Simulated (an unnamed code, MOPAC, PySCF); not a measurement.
Reaction (SMILES): CC=O -> C[C]=O + H atom (the C-H bond breaks)

Wanted: bond dissociation energy (enthalpy at 298 K), in kcal/mol. Conventions: no spin-orbit coupling; six Cartesian d functions in 6-31G* and its kin unless marked 5d; open shells spin-unrestricted; non-relativistic; no dispersion term unless named. First-principles rows: single points at B3LYP-D3(BJ) geometries (unnamed code), with unscaled harmonic terms from B3LYP/6-31G* at its own minima. Semi-empirical rows: MOPAC heats of formation at their own minima for 298 K.

| species | coefficient | E at M06-2X/6-31G* (5d) (PySCF), Eh | E at PBE0/def2-TZVPD (unnamed code), Eh | H(298 K) - E, kcal/mol | heat of formation at PM3 (MOPAC), kcal/mol |
|---|---|---|---|---|---|
| CC=O | -1 | -153.75125 | -153.71381 | 38.06 | -44.23 |
| C[C]=O | +1 | -153.10180 | -153.06651 | 30.31 | -20.59 |
| H atom | +1 | -0.49667 | -0.50104 | 1.48 | 52.10 |

Measured values: Active Thermochemical Tables 1.112 (ions: stationary electron), as tabulated in the package chemicals; they hold spin-orbit and core effects, anharmonicity.  Value to compare with, the measured value: 89.3 kcal/mol. 1 Eh = 627.5095 kcal/mol.

**Question.** Work the quantity out at each level, and compare with the measured value.

**Answer.** 
- M06-2X/6-31G* (5d): the sum of coefficient times E is 0.15278 Eh, or 95.87 kcal/mol; the thermal terms add -6.27. Result: 89.6 kcal/mol. Its error against the measured value is 0.3 kcal/mol.
- PBE0/def2-TZVPD: the sum of coefficient times E is 0.14626 Eh, or 91.78 kcal/mol; the thermal terms add -6.27. Result: 85.5 kcal/mol. Its error against the measured value is -3.8 kcal/mol.
- PM3: the sum of coefficient times heat of formation is 75.74 kcal/mol; it needs no thermal term. Its error against the measured value is -13.6 kcal/mol.
